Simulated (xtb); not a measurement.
CHCl2 (SMILES Cl[CH]Cl), doublet, at a GFN2-xTB geometry. Base run: xtb with GFN2-xTB.

xtb was given this input:
```
$ xtb mol.xyz --gfn 2 --chrg 0 --uhf 1 --json

# file mol.xyz
4

C      0.14277263    -0.00896264     0.68359394
Cl    -0.04722300     1.45620990    -0.14607964
Cl    -0.05344861    -1.45182812    -0.18290682
H      0.85478161    -0.02071447     1.49120632
```

The base run was repeated with changes; each row names its change, and settings that it needs were set with it.

| change | ΔE vs base (kcal/mol) | SCF cycles | dipole (D) |
|---|---|---|---|
| base | 0.000 | 10 | 0.86 |
| charge = 2; multiplicity = 2 | 822.0 | 14 | - |
| charge = 0; multiplicity = 6 | 376.3 | 16 | 2.41 |
| charge = 0; multiplicity = 4 | 164.2 | 13 | 1.69 |
| charge = 1; multiplicity = 3 | 357.1 | 14 | - |
| charge = -1; multiplicity = 1 | -131.6 | 10 | - |
| charge = 1; multiplicity = 1 | 301.0 | 11 | - |

All states are at the same geometry, so the differences are vertical. In GFN-xTB differences between charges lack an empirical shift and aren't ionisation energies, and spin states lack spin polarisation.
